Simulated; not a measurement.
ClH₂MgN, SMILES [NH2][Mg][Cl], a relaxed scan of one distance

Computed with an electronic-structure code, Python API.

Contents of `clh2mgn.xyz`:
```text
5

N    -0.97250    0.53120   -0.29680
Mg    0.51260   -0.57690    0.49590
Cl    2.23730   -1.88430    1.40160
H    -0.61060    1.57560   -0.31670
H    -1.11690    0.28080   -1.32540
```

Notebook, run cell by cell (the value of a cell's last expression is shown):

**Cell 1**
```python
import dft as az
import numpy as np
```

**Cell 2**
```python
clh2mgn = az.Crystal.molecule_from_extxyz("clh2mgn.xyz")

job = clh2mgn.calculation().basis(gaussian="def2-SVP").functional("pbe0")
symbols = [site.symbol for site in clh2mgn.cartesian_sites]
pairs = [(0, 1), (0, 3), (0, 4), (1, 2)]
print("held (A)   E (eV)        ", "  ".join(f"{symbols[i]}{i}-{symbols[j]}{j}" for i, j in pairs))
for length in [1.85, 2.02, 2.18, 2.42, 2.72]:
    summary = job.relax(constraints=[az.DistanceConstraint((0, 1), at=length)], force_tolerance=0.02, max_steps=60).run().report
    xyz = np.array(summary["positions_ang"])
    print(f"{length:6.2f} {summary['free_energy_ev']:14.5f}  ", "  ".join(f"{np.linalg.norm(xyz[i] - xyz[j]):.3f}" for i, j in pairs))
```
Output:
```text
held (A)   E (eV)         N0-Mg1  N0-H3  N0-H4  Mg1-Cl2
DeckWarning: relax.constraints: the input's atoms, or those drawn, lie off the distances that are held; a relaxation that starts there is brought onto them ahead of its first SCF, by positions alone, [...]
  1.85   -19476.49513   1.850  1.016  1.016  2.206
  2.02   -19476.35639   2.020  1.016  1.016  2.204
  2.18   -19476.01766   2.180  1.022  1.022  2.203
  2.42   -19475.38929   2.420  1.028  1.027  2.203
  2.72   -19474.58431   2.720  1.030  1.030  2.202
```

Notes:
- Total energies depend on the basis set; only differences at equal settings carry meaning.
- Warnings are shown shortened and without file and line.
- The energies are electronic: no zero-point or thermal terms, and the basis set is short of its limit.
- It ran for 60 s on 1 thread of Arm Neoverse V1, with other jobs on the host, peak memory 0.2 GiB.
